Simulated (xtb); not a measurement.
CH$_{2}$Cl$_{2}$, triplet, at the geometry of the source list (a higher spin typed on purpose: for a closed-shell molecule this is an excited state); GFN2-xTB (xtb).

This input is right and runs as meant.

Here is a job for xtb.
```
$ xtb mol.xyz --gfn 2 --chrg 0 --uhf 2 --json

# file mol.xyz
5

Cl    -1.44920000     0.86250000    -0.04120000
C     -0.00220000    -0.15550000     0.00900000
Cl     1.47330000     0.81980000    -0.05570000
H     -0.00570000    -0.71150000     0.94580000
H     -0.01620000    -0.81530000    -0.85780000
```

It converges to -12.01932 Eh.

Edit:
```diff
-$ xtb mol.xyz --gfn 2 --chrg 0 --uhf 2 --json
+$ xtb mol.xyz --gfn 2 --chrg 0 --uhf 3 --json
```

Problem. What happens when this is run?

Solution. --uhf was given the multiplicity, not the number of unpaired electrons. The program accepts it and gives the same energy as the correct input, -12.01932 Eh, so here the slip does no harm.

Edit:
```diff
-$ xtb mol.xyz --gfn 2 --chrg 0 --uhf 2 --json
+$ xtb mol.xyz --gfn 2 --chrg 0 --uhf 2 --charge=0 --json
```

Problem. What does the program do after this edit?

Solution. An option is misspelt. The program ignores the option; the run is otherwise unchanged.

Edit:
```diff
 # file mol.xyz
-5
+4
-H     -0.00570000    -0.71150000     0.94580000
```

Problem. Predict the outcome of the edited job.

Solution. The line of atom 4 (H) was lost. What remains is the CHCl$_{2}$ radical, with an odd number of electrons, which the program runs as a doublet despite --uhf 2. The run ends without an error, but with the energy of this other molecule: -11.66356 Eh against -12.01932 Eh for the correct input (223.2 kcal/mol). Signs: gap 5.04 eV in place of 1.30 eV; gradient norm 0.054 Eh/bohr in place of 0.129 Eh/bohr.

Edit:
```diff
 5
-
```

Problem. What does the program do after this edit?

Solution. The XYZ file lacks its comment line. The program stops before any SCF cycle: `-1- Error: Atom number missmatch in xyz file`.
